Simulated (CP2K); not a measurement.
# AM1 run of CH4Al (SMILES [CH3][AlH])

What is the energy change on altering one bond length of CH4Al at AM1? 

The calculation is run with CP2K 2026.2.

5 further runs of the same task are left out: 4 that didn't finish, 1 set aside as unsound or not needed.

**1. The system as given**

CH4Al: 6 atoms, total charge 0, spin state doublet. SMILES: `[CH3][AlH]`. The shape comes from GFN2-xTB, which is rough for such elements, and wasn't checked as a minimum.

Bond lengths: C1–Al2 2.009 Å, C1–H3 1.096 Å, C1–H4 1.098 Å, C1–H5 1.097 Å, Al2–H6 1.593 Å. Angles: C1–Al2–H6 122.8°, Al2–C1–H3 113.1°, Al2–C1–H4 111.6°, Al2–C1–H5 111.9°, H3–C1–H4 106.6°, H3–C1–H5 106.7°, H4–C1–H5 106.5°.

**2. Energy and forces at AM1**

gas.inp reads:

```
&force_eval
    method Quickstep
    &dft
        multiplicity 2
        uks T
        &qs
            method AM1
            eps_default 1.0E-10
            &se
                &coulomb
                    cutoff [angstrom] 50
                    rc_range [angstrom] 0
                &end coulomb
                &exchange
                    cutoff [angstrom] 50
                    rc_range [angstrom] 0
                &end exchange
            &end se
        &end qs
        &poisson
            periodic NONE
            poisson_solver ANALYTIC
        &end poisson
        &scf
            scf_guess ATOMIC
            eps_scf 1.0E-06
            max_scf 40
            &ot
                minimizer DIIS
                preconditioner FULL_ALL
            &end ot
            &outer_scf
                eps_scf 1.0E-06
                max_scf 5
            &end outer_scf
        &end scf
        &print
            &moments
                periodic F
                reference COM
                max_moment 1
            &end moments
            &mo_cubes
                nlumo 1
                nhomo -1
                write_cube F
            &end mo_cubes
            &hirshfeld OFF
            &end hirshfeld
        &end print
    &end dft
    &subsys
        &cell
            abc 12.1 12.7 13.6
            periodic NONE
        &end cell
        &coord
            C      5.987735     5.991980     5.987895
            Al     7.116175     7.123160     7.205495
            H      4.983825     5.802470     6.384855
            H      6.444375     5.010010     5.809485
            H      5.854605     6.457430     5.003565
            H      6.584835     7.689990     8.596435
        &end coord
    &end subsys
    &print
        &forces ON
        &end forces
    &end print
&end force_eval

&global
    project_name gas
    run_type ENERGY_FORCE
    print_level MEDIUM
&end global
```

On the command line:

```console
OMP_NUM_THREADS=1 cp2k.psmp -i gas.inp -o gas.out
```

What it wrote (excerpt; [...] marks lines left out):

```text
CP2K| version string:                                       CP2K version 2026.2
[...]
 GLOBAL| Method name                                                        CP2K
[...]
 GLOBAL| Run type                                                   ENERGY_FORCE
[...]
                             - Atoms:                                          6
[...]
                             - Spherical basis functions:                     12
[...]
 Number of electrons:                                                          6
[...]
     1 OT DIIS     0.15E+00    0.0     0.25407210        -6.0924555453 -6.09E+00
[...]
     8 OT DIIS     0.15E+00    0.0     0.00000043        -8.4821208175 -1.53E-10
  *** SCF run converged in     8 steps ***
  Core-core repulsion energy [eV]:                            306.26356724735774
  Core Hamiltonian energy [eV]:                              -336.68935770188557
  Two-electron integral energy [eV]:                         -400.76891005553080
  Electronic energy [eV]:                                    -537.07381272965097
  Total energy [eV]:                                         -230.81024548229323
  Atomic reference energy [eV]:                               232.71724607951143
  Heat of formation [kcal/mol]:                                43.97648197185863
[...]
 SE_DIPOLE| Moment [Debye]          0.17497683       0.19750825       0.22472023
 SE_DIPOLE| Derivative [a.u.]       0.00000000       0.00000000       0.00000000
 *** WARNING in qs_scf_post_se.F:140 :: Printing of MO cube files not ***
 *** implemented for Semi-Empirical method.                           ***
 ENERGY| Total FORCE_EVAL ( QS ) energy [hartree]             -8.482120817503066
 FORCES| Atomic forces [hartree/bohr]
 FORCES|   Atom     x               y               z               |f|
 FORCES|      1  2.21384266E-02  2.19350739E-02  2.45006044E-02   3.96426161E-02
 FORCES|      2 -4.07822384E-02 -1.60412251E-02  1.87050826E-04   4.38240443E-02
 FORCES|      3 -7.71873032E-03  3.02141544E-03  1.08529587E-02   1.36562975E-02
 FORCES|      4  1.07721855E-02 -6.55753194E-03  2.99453538E-03   1.29618073E-02
 FORCES|      5  3.75118335E-03  1.07652983E-02 -6.67528911E-03   1.32106968E-02
 FORCES|      6  1.18391733E-02 -1.31230306E-02 -3.18598601E-02   3.64339216E-02
 FORCES| Sum    -1.12757026E-16 -6.93889390E-17 -1.94289029E-16
 FORCES| Total atomic force                                       2.35111035E-16
[...]
```

It took 1.5 s on 1 thread of Arm Neoverse N1, shared host; peak memory 0.14 GiB.

**3. The distorted shape**

qs.inp reads:

```
&GLOBAL
  PROJECT_NAME qs
  RUN_TYPE ENERGY_FORCE
  PRINT_LEVEL MEDIUM
&END

&FORCE_EVAL
  METHOD QS
  &DFT
    MULTIPLICITY 2
    LSD T
    &QS
      METHOD AM1
      EPS_DEFAULT 1.0E-10
      &SE
        &COULOMB
          CUTOFF [angstrom] 50
          RC_RANGE [angstrom] 0
        &END
        &EXCHANGE
          CUTOFF [angstrom] 50
          RC_RANGE [angstrom] 0
        &END
      &END
    &END
    &POISSON
      PERIODIC NONE
      POISSON_SOLVER ANALYTIC
    &END
    &SCF
      SCF_GUESS ATOMIC
      EPS_SCF 1.0E-06
      MAX_SCF 40
      &OT
        MINIMIZER DIIS
        PRECONDITIONER FULL_ALL
      &END
      &OUTER_SCF
        EPS_SCF 1.0E-06
        MAX_SCF 5
      &END
    &END
    &PRINT
      &MOMENTS
        PERIODIC F
        REFERENCE COM
        MAX_MOMENT 1
      &END
      &MO_CUBES
        NLUMO 1
        NHOMO -1
        WRITE_CUBE F
      &END
      &HIRSHFELD OFF
      &END
    &END
  &END
  &SUBSYS
    &CELL
      ABC 12.7 12.7 13.6
      PERIODIC NONE
    &END
    &COORD
      C      6.588917     5.991980     5.987895
      Al     7.717357     7.123160     7.205495
      H      4.982643     5.688761     6.623038
      H      7.045557     5.010010     5.809485
      H      6.455787     6.457430     5.003565
      H      7.186017     7.689990     8.596435
    &END
  &END
  &PRINT
    &FORCES ON
    &END
  &END
&END
```

On the command line:

```console
OMP_NUM_THREADS=1 cp2k.psmp -i qs.inp > qs.out 2>&1
```

What it wrote (excerpt; [...] marks lines left out):

```text
CP2K| version string:                                       CP2K version 2026.2
[...]
 GLOBAL| Method name                                                        CP2K
[...]
 GLOBAL| Run type                                                   ENERGY_FORCE
[...]
                             - Atoms:                                          6
[...]
                             - Spherical basis functions:                     12
[...]
 Number of electrons:                                                          6
[...]
     1 OT DIIS     0.15E+00    0.0     0.23560034        -6.2445697188 -6.24E+00
[...]
     8 OT DIIS     0.15E+00    0.0     0.00000059        -8.3772962831 -1.59E-10
  *** SCF run converged in     8 steps ***
  Core-core repulsion energy [eV]:                            289.05179947002495
  Core Hamiltonian energy [eV]:                              -329.97026848749897
  Two-electron integral energy [eV]:                         -374.07871164219546
  Electronic energy [eV]:                                    -517.00962430859670
  Total energy [eV]:                                         -227.95782483857172
  Atomic reference energy [eV]:                               232.71724607951143
  Heat of formation [kcal/mol]:                               109.75486987470404
[...]
 SE_DIPOLE| Moment [Debye]         -0.15887597       0.11836401       0.32346860
 SE_DIPOLE| Derivative [a.u.]       0.00000000       0.00000000       0.00000000
 *** WARNING in qs_scf_post_se.F:140 :: Printing of MO cube files not ***
 *** implemented for Semi-Empirical method.                           ***
 ENERGY| Total FORCE_EVAL ( QS ) energy [hartree]             -8.377296283117774
 FORCES| Atomic forces [hartree/bohr]
 FORCES|   Atom     x               y               z               |f|
 FORCES|      1 -2.18134211E-02  1.87845593E-02  5.11577289E-02   5.87009219E-02
 FORCES|      2 -5.20312718E-02 -2.15958987E-02 -1.68882639E-03   5.63603426E-02
 FORCES|      3  7.70939002E-02  1.48976346E-02 -2.99346096E-02   8.40326711E-02
 FORCES|      4 -6.02205756E-03 -4.99169421E-03  9.23794741E-03   1.21046215E-02
 FORCES|      5 -1.02760822E-02  5.65597644E-03  3.25317481E-03   1.21725544E-02
 FORCES|      6  1.30489324E-02 -1.27505774E-02 -3.20254151E-02   3.68575512E-02
 FORCES| Sum    -3.29597460E-16 -1.38777878E-17 -1.38777878E-17
 FORCES| Total atomic force                                       3.30181271E-16
[...]
```

Wall time 1.4 s (1 thread of Arm Neoverse N1, shared host); peak memory 0.14 GiB.

**4. What came out**

Level: AM1.

```
                                                         quantity           value
                                        first shape: total energy     -8.48212 Eh
                                       first shape: dipole moment          0.35 D
           first shape: heat of formation at this unrelaxed shape   44.0 kcal/mol
                            first shape: largest force on an atom      2.254 eV/Å
                                    distorted shape: total energy     -8.37730 Eh
                                   distorted shape: dipole moment          0.38 D
       distorted shape: heat of formation at this unrelaxed shape  109.8 kcal/mol
                        distorted shape: largest force on an atom      4.321 eV/Å
energy change with the C1–H3 bond stretched from 1.096 to 1.754 Å        2.852 eV
```

In words: With the C1–H3 bond stretched from 1.096 to 1.754 Å the energy rises by 2.85 eV (66 kcal/mol). The first shape isn't relaxed at this level, so the change isn't measured from a minimum. The largest force (first shape) is 2.25 eV/Å: the shape isn't a stationary point for this species at this level.
